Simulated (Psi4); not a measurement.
# One shape, several levels: doublet SiPH4F−

Wanted: a comparison of 5 runs (UB3LYP/def2-SVPD, UBHLYP/def2-SVPD, UCAM-B3LYP/def2-SVPD, UM06-2X/def2-SVPD, UPBE0/def2-SVPD) of doublet SiPH4F−. 

The results are computed with Psi4 1.11.

**1. Starting point**

SiPH4F−: 7 atoms, total charge -1, spin state doublet. As SMILES of the parent species, `FP[SiH3]`. The shape is that of a GFN2-xTB optimisation. That shape belongs to the parent species and isn't relaxed for this state.

Bond lengths: F1–P2 1.645 Å, P2–Si3 2.261 Å, P2–H4 1.402 Å, Si3–H5 1.462 Å, Si3–H6 1.464 Å, Si3–H7 1.463 Å. Angles: F1–P2–Si3 97.0°, F1–P2–H4 93.3°, Si3–P2–H4 94.6°, P2–Si3–H5 105.2°, P2–Si3–H6 112.6°, P2–Si3–H7 107.2°, H5–Si3–H6 110.5°, H5–Si3–H7 111.3°, H6–Si3–H7 110.0°.

**2. A single-point energy at UB3LYP/def2-SVPD (run 1)**

Contents of fh4psi.json:

```json
{
  "schema_name": "qcschema_input",
  "schema_version": 1,
  "molecule": {
    "schema_name": "qcschema_molecule",
    "schema_version": 2,
    "symbols": ["F", "P", "Si", "H", "H", "H", "H"],
    "geometry": [-0.70373401, -3.23441744, 2.46170843, -0.11162612, -2.72443705, -0.54611195, 0.71709437, 1.45395528, -0.21244301, -2.66904918, -2.38744219, -1.15010622, 0.77507117, 2.38916184, -2.81191247, -1.19727378, 2.8020859, 1.26088196, 3.18951755, 1.70113146, 0.99798326],
    "molecular_charge": -1,
    "molecular_multiplicity": 2,
    "fix_symmetry": "c1",
    "fix_com": true,
    "fix_orientation": true
  },
  "driver": "energy",
  "model": {
    "method": "b3lyp",
    "basis": "def2-SVPD"
  },
  "keywords": {
    "reference": "uks",
    "puream": true,
    "e_convergence": 1e-09,
    "d_convergence": 1e-08,
    "scf_type": "pk",
    "dft_radial_points": 99,
    "dft_spherical_points": 590,
    "maxiter": 200
  }
}
```

On the command line:

```
psi4 --qcschema fh4psi.json -n 1 --memory 1600MB
```

stdout:

```text
[...]
  Running in c1 symmetry.
[...]
  Nuclear repulsion =  153.777950621171726
[...]
  Multiplicity = 2
[...]
  Nalpha       = 22
  Nbeta        = 21
[...]
    Number of basis functions: 103
[...]
   @UKS iter   1:  -732.68607536527657   -2.05449e-01   5.07187e-03 DIIS/ADIIS
[...]
   @UKS iter  17:  -732.84496246155800   -1.05729e-11   7.24468e-09 DIIS
[...]
   @S^2 Observed:                7.519078010E-01
[...]
    Orbital Energies [Eh]
    ---------------------
    Alpha Occupied:
       1A    -76.877829     2A    -65.932141     3A    -24.466629
       4A     -6.365353     5A     -5.100551     6A     -4.534019
       7A     -4.530176     8A     -4.527509     9A     -3.462373
      10A     -3.462068    11A     -3.461727    12A     -0.956695
      13A     -0.437421    14A     -0.354111    15A     -0.268115
      16A     -0.237191    17A     -0.230162    18A     -0.188899
      19A     -0.187338    20A     -0.122108    21A     -0.052446
      22A      0.098978
    Alpha Virtual:
      23A      0.148206    24A      0.169775    25A      0.196501
[...]
  @UKS Final Energy:  -732.84496246155800
   => Energetics <=
    Nuclear Repulsion Energy =            153.7779506211717262
    One-Electron Energy =               -1329.5116643578915046
    Two-Electron Energy =                 488.3344187726081032
    DFT Exchange-Correlation Energy =     -45.4456674974462871
    Empirical Dispersion Energy =           0.0000000000000000
    VV10 Nonlocal Energy =                  0.0000000000000000
    Total Energy =                       -732.8449624615579978
[...]
 Multipole Moments:
 ------------------------------------------------------------------------------------
     Multipole            Electronic (a.u.)      Nuclear  (a.u.)        Total (a.u.)
 ------------------------------------------------------------------------------------
 L = 1.  Multiply by 2.5417464519 to convert [e a0] to [Debye]
 Dipole X            :         -2.2421147            2.1295890           -0.1125256
 Dipole Y            :         46.7381987          -45.1160018            1.6221969
 Dipole Z            :         -9.5956622            9.2863410           -0.3093212
 Magnitude           :                                                    1.6552536
[...]
```

The result, in JSON:

```text
{
 "driver": "energy",
 "model": {
  "method": "b3lyp",
  "basis": "def2-SVPD"
 },
 "success": true,
 "return_result": -732.844962461558,
 "properties": {
  "calcinfo_nbasis": 103,
  "calcinfo_nmo": 103,
  "calcinfo_nalpha": 22,
  "calcinfo_nbeta": 21,
  "calcinfo_natom": 7,
  "nuclear_repulsion_energy": 153.77795062117173,
  "return_energy": -732.844962461558,
  "scf_one_electron_energy": -1329.5116643578915,
  "scf_two_electron_energy": 488.3344187726081,
  "scf_xc_energy": -45.44566749744629,
  "scf_dipole_moment": [-0.11252560527387967, 1.6221968970378668, -0.30932118169383216],
  "scf_total_energy": -732.844962461558,
  "scf_iterations": 17
 }
}
```

Run time: 41 s. Hardware: 1 thread of Intel Xeon Platinum 8375C at 2.90GHz (Ice Lake), shared host; peak memory 0.7 GiB.

**3. Energy and forces at UBHLYP/def2-SVPD (run 2)**

Contents of calc.inp:

```
memory 1600 MB

molecule mol {
  -1 2
  F     -0.372400    -1.711580     1.302680
  P     -0.059070    -1.441710    -0.288990
  Si     0.379470     0.769400    -0.112420
  H     -1.412400    -1.263380    -0.608610
  H      0.410150     1.264290    -1.488000
  H     -0.633570     1.482800     0.667230
  H      1.687820     0.900200     0.528110
  symmetry c1
  no_reorient
  no_com
}

set reference uks
set puream true
set e_convergence 1e-09
set d_convergence 1e-08
set scf_type pk
set dft_radial_points 99
set dft_spherical_points 590
set maxiter 200

gradient("bhhlyp/def2-SVPD")
```

On the command line:

```
psi4 -n 1 calc.inp calc.out
```

calc.out:

```text
[...]
  Running in c1 symmetry.
[...]
  Nuclear repulsion =  153.777950530200940
[...]
  Multiplicity = 2
[...]
  Nalpha       = 22
  Nbeta        = 21
[...]
    Number of basis functions: 103
[...]
   @UKS iter   1:  -732.63895503893252   -3.43798e-01   4.35235e-03 DIIS/ADIIS
[...]
   @UKS iter  18:  -732.75179396005899   -1.77351e-11   5.22496e-09 DIIS
[...]
   @S^2 Observed:                7.534563557E-01
[...]
  @UKS Final Energy:  -732.75179396005899
   => Energetics <=
    Nuclear Repulsion Energy =            153.7779505302009397
    One-Electron Energy =               -1329.7386267417723502
    Two-Electron Energy =                 472.1956336918668740
    DFT Exchange-Correlation Energy =     -28.9867514403545350
    Empirical Dispersion Energy =           0.0000000000000000
    VV10 Nonlocal Energy =                  0.0000000000000000
    Total Energy =                       -732.7517939600589898
[...]
 Multipole Moments:
 ------------------------------------------------------------------------------------
     Multipole            Electronic (a.u.)      Nuclear  (a.u.)        Total (a.u.)
 ------------------------------------------------------------------------------------
 L = 1.  Multiply by 2.5417464519 to convert [e a0] to [Debye]
 Dipole X            :         -2.2184765            2.1295891           -0.0888875
 Dipole Y            :         46.9703764          -45.1160018            1.8543746
 Dipole Z            :         -9.5353401            9.2863409           -0.2489991
 Magnitude           :                                                    1.8731275
[...]
  -Total Gradient:
     Atom            X                  Y                   Z
    ------   -----------------  -----------------  -----------------
       1        0.016982319821     0.009562140211    -0.067633727281
       2       -0.028271372509    -0.008952820196     0.067024942056
       3        0.007004520583     0.038895736774     0.001128059196
       4        0.013331247706     0.001315632270     0.000871655723
       5       -0.002288493176    -0.015233054936     0.006967181679
       6        0.004971273392    -0.014520036455    -0.005485790494
       7       -0.011726339746    -0.011055207876    -0.002869146707
[...]
```

Wall time 48 s (1 thread of Intel Xeon Platinum 8375C at 2.90GHz (Ice Lake), shared host); peak memory 0.7 GiB.

Run 3 isn't shown in full; the table further down has it.

**4. A single-point energy at UM06-2X/def2-SVPD (run 4)**

Contents of input.json:

```json
{
  "schema_name": "qcschema_input",
  "schema_version": 1,
  "molecule": {
    "schema_name": "qcschema_molecule",
    "schema_version": 2,
    "symbols": ["F", "P", "Si", "H", "H", "H", "H"],
    "geometry": [-0.70373401, -3.23441744, 2.46170843, -0.11162612, -2.72443705, -0.54611195, 0.71709437, 1.45395528, -0.21244301, -2.66904918, -2.38744219, -1.15010622, 0.77507117, 2.38916184, -2.81191247, -1.19727378, 2.8020859, 1.26088196, 3.18951755, 1.70113146, 0.99798326],
    "molecular_charge": -1,
    "molecular_multiplicity": 2,
    "fix_symmetry": "c1"
  },
  "driver": "energy",
  "model": {
    "method": "m06-2x",
    "basis": "def2-SVPD"
  },
  "keywords": {
    "reference": "uks",
    "puream": true,
    "e_convergence": 1e-09,
    "d_convergence": 1e-08,
    "scf_type": "pk",
    "dft_radial_points": 99,
    "dft_spherical_points": 590,
    "maxiter": 200,
    "scf_properties": ["MULLIKEN_CHARGES", "WIBERG_LOWDIN_INDICES", "LOWDIN_CHARGES"]
  }
}
```

On the command line:

```
psi4 --qcschema input.json -n 1 --memory 1600MB
```

stdout:

```text
[...]
  Running in c1 symmetry.
[...]
  Nuclear repulsion =  153.777950621171726
[...]
  Multiplicity = 2
[...]
  Nalpha       = 22
  Nbeta        = 21
[...]
    Number of basis functions: 103
[...]
   @UKS iter   1:  -732.61244923717675   -3.04218e-01   4.13105e-03 DIIS/ADIIS
[...]
   @UKS iter  18:  -732.71973904165679   -4.09273e-11   7.16187e-09 DIIS
[...]
   @S^2 Observed:                7.525184339E-01
[...]
  @UKS Final Energy:  -732.71973904165679
   => Energetics <=
    Nuclear Repulsion Energy =            153.7779506211717262
    One-Electron Energy =               -1329.6751667936475769
    Two-Electron Energy =                 469.9361856433282583
    DFT Exchange-Correlation Energy =     -26.7587085125092123
    Empirical Dispersion Energy =           0.0000000000000000
    VV10 Nonlocal Energy =                  0.0000000000000000
    Total Energy =                       -732.7197390416569078
[...]
 Multipole Moments:
 ------------------------------------------------------------------------------------
     Multipole            Electronic (a.u.)      Nuclear  (a.u.)        Total (a.u.)
 ------------------------------------------------------------------------------------
 L = 1.  Multiply by 2.5417464519 to convert [e a0] to [Debye]
 Dipole X            :         -0.4978326            0.4216103           -0.0762223
 Dipole Y            :         -5.8999114            6.4320881            0.5321767
 Dipole Z            :          2.1776211           -2.0837314            0.0938898
 Magnitude           :                                                    0.5457446
[...]
  Mulliken Charges: (a.u.)
   Center  Symbol    Alpha    Beta     Spin     Total
       1     F     4.81435  4.78586  0.02849 -0.60020
       2     P     7.82576  7.18732  0.63844 -0.01308
       3    SI     7.59363  7.34713  0.24650 -0.94076
       4     H     0.51727  0.47354  0.04373  0.00919
       5     H     0.41324  0.38637  0.02687  0.20040
       6     H     0.41504  0.40752  0.00751  0.17744
       7     H     0.42072  0.41227  0.00845  0.16701
   Total alpha = 22.00000, Total beta = 21.00000, Total charge = -1.00000
  Lowdin Charges: (a.u.)
[...]
```

The result, in JSON:

```text
{
 "driver": "energy",
 "model": {
  "method": "m06-2x",
  "basis": "def2-SVPD"
 },
 "success": true,
 "return_result": -732.7197390416568,
 "properties": {
  "calcinfo_nbasis": 103,
  "calcinfo_nmo": 103,
  "calcinfo_nalpha": 22,
  "calcinfo_nbeta": 21,
  "calcinfo_natom": 7,
  "nuclear_repulsion_energy": 153.77795062117173,
  "return_energy": -732.7197390416568,
  "scf_one_electron_energy": -1329.6751667936476,
  "scf_two_electron_energy": 469.93618564332826,
  "scf_xc_energy": -26.758708512509212,
  "scf_dipole_moment": [-0.07622229969131222, 0.532176658188515, 0.09388978678291648],
  "scf_total_energy": -732.7197390416568,
  "scf_iterations": 18
 }
}
```

It took 94 s on 1 thread of Intel Xeon Platinum 8375C at 2.90GHz (Ice Lake), shared host; peak memory 0.73 GiB.

**5. The energy at UPBE0/def2-SVPD (run 5)**

Contents of job.py:

```python
import psi4

psi4.set_memory(1600000000)
psi4.set_num_threads(1)
psi4.set_output_file('fh4psi.out', False)

m = psi4.geometry("""
-1 2
F
P 1 1.644512
Si 2 2.261084 1 96.99879
H 2 1.401949 1 93.30253 3 -95.07518
H 3 1.462217 2 105.16365 4 -74.42142
H 3 1.463914 5 110.52449 2 -121.74888
H 3 1.462589 5 111.28192 6 -122.54579
symmetry c1
""")

options = {'reference': 'uks', 'puream': True, 'e_convergence': 1e-09, 'd_convergence': 1e-08, 'scf_type': 'pk', 'dft_radial_points': 99, 'dft_spherical_points': 590, 'maxiter': 200}
psi4.set_options(options)

e, wfn = psi4.energy("pbe0/def2-SVPD", molecule=m, return_wfn=True)
print(f'pbe0/def2-SVPD energy: {e:.10f} Eh')
for k, v in sorted(psi4.core.scalar_variables().items()):
    print(f'{k:45s} {v:18.10f}')
```

On the command line:

```
python job.py
```

fh4psi.out:

```text
[...]
  Running in c1 symmetry.
[...]
  Nuclear repulsion =  153.777947279422250
[...]
  Multiplicity = 2
[...]
  Nalpha       = 22
  Nbeta        = 21
[...]
    Number of basis functions: 103
[...]
   @UKS iter   1:  -732.31676814803245   -2.25628e-01   4.67916e-03 DIIS/ADIIS
[...]
   @UKS iter  17:  -732.45173183717168   -1.88720e-11   7.63492e-09 DIIS
[...]
   @S^2 Observed:                7.525755361E-01
[...]
    Orbital Energies [Eh]
    ---------------------
    Alpha Occupied:
       1A    -77.020687     2A    -66.057479     3A    -24.546761
       4A     -6.421745     5A     -5.148990     6A     -4.564841
       7A     -4.560790     8A     -4.558211     9A     -3.486308
      10A     -3.485968    11A     -3.485568    12A     -0.982727
      13A     -0.451668    14A     -0.366181    15A     -0.279174
      16A     -0.248243    17A     -0.240949    18A     -0.196501
      19A     -0.194702    20A     -0.128216    21A     -0.058314
      22A      0.092576
    Alpha Virtual:
      23A      0.155660    24A      0.177439    25A      0.203582
[...]
  @UKS Final Energy:  -732.45173183717168
   => Energetics <=
    Nuclear Repulsion Energy =            153.7779472794222499
    One-Electron Energy =               -1329.6865213290927841
    Two-Electron Energy =                 485.7775176761164744
    DFT Exchange-Correlation Energy =     -42.3206754636176257
    Empirical Dispersion Energy =           0.0000000000000000
    VV10 Nonlocal Energy =                  0.0000000000000000
    Total Energy =                       -732.4517318371715646
[...]
 Multipole Moments:
 ------------------------------------------------------------------------------------
     Multipole            Electronic (a.u.)      Nuclear  (a.u.)        Total (a.u.)
 ------------------------------------------------------------------------------------
 L = 1.  Multiply by 2.5417464519 to convert [e a0] to [Debye]
 Dipole X            :          1.0594282           -1.2297627           -0.1703345
 Dipole Y            :          5.4002782           -5.8685627           -0.4682845
 Dipole Z            :         -3.1339512            3.1526341            0.0186828
 Magnitude           :                                                    0.4986514
[...]
```

The script printed:

```text
pbe0/def2-SVPD energy: -732.4517318372 Eh
CURRENT ENERGY                                   -732.4517318372
CURRENT REFERENCE ENERGY                         -732.4517318372
DD SOLVATION ENERGY                                 0.0000000000
DFT FUNCTIONAL TOTAL ENERGY                      -732.4517318372
DFT TOTAL ENERGY                                 -732.4517318372
DFT VV10 ENERGY                                     0.0000000000
DFT XC ENERGY                                     -42.3206754636
GRID ELECTRONS ALPHA                               21.9999999628
GRID ELECTRONS BETA                                20.9999999180
GRID ELECTRONS TOTAL                               42.9999998808
NUCLEAR REPULSION ENERGY                          153.7779472794
ONE-ELECTRON ENERGY                             -1329.6865213291
PCM POLARIZATION ENERGY                             0.0000000000
PE ENERGY                                           0.0000000000
SCF ITERATION ENERGY                             -732.4517318372
SCF ITERATIONS                                     17.0000000000
SCF TOTAL ENERGY                                 -732.4517318372
TWO-ELECTRON ENERGY                               485.7775176761
XC GRID RADIAL POINTS                              99.0000000000
XC GRID SPHERICAL POINTS                          590.0000000000
XC GRID TOTAL POINTS                           392051.0000000000
```

Run time: 41 s. Hardware: 1 thread of Intel Xeon Platinum 8375C at 2.90GHz (Ice Lake), shared host; peak memory 0.7 GiB.

**6. Overview of the runs**

| run | level | task | energy (Eh) | HOMO energy (eV) | LUMO energy (eV) | ⟨S²⟩ | wall time |
| --- | --- | --- | --- | --- | --- | --- | --- |
| 1 | UB3LYP/def2-SVPD | energy | -732.844962 | 2.69 | 4.03 | 0.752 | 41 s |
| 2 | UBHLYP/def2-SVPD | gradient | -732.751794 | 2.00 | 4.69 | 0.753 | 48 s |
| 3 | UCAM-B3LYP/def2-SVPD | gradient | -732.785496 | 1.58 | 4.85 | 0.753 | 62 s |
| 4 | UM06-2X/def2-SVPD | energy | -732.719739 | 1.89 | 4.27 | 0.753 | 94 s |
| 5 | UPBE0/def2-SVPD | energy | -732.451732 | 2.52 | 4.24 | 0.753 | 41 s |

**7. Results**

```
                                 quantity          value
                      run 5: total energy  -732.45173 Eh
run 5: HOMO energy (highest over α and β)        2.52 eV
 run 5: LUMO energy (lowest over α and β)        4.24 eV
                              run 5: ⟨S²⟩          0.753
```

**Reading.** Totals of different functionals can't be ranked against each other. In runs 1, 2, 3, 4, 5 the HOMO lies above zero, so the outermost electron may be held by the basis alone. All runs together took 4.8 min, the longest 94 s.
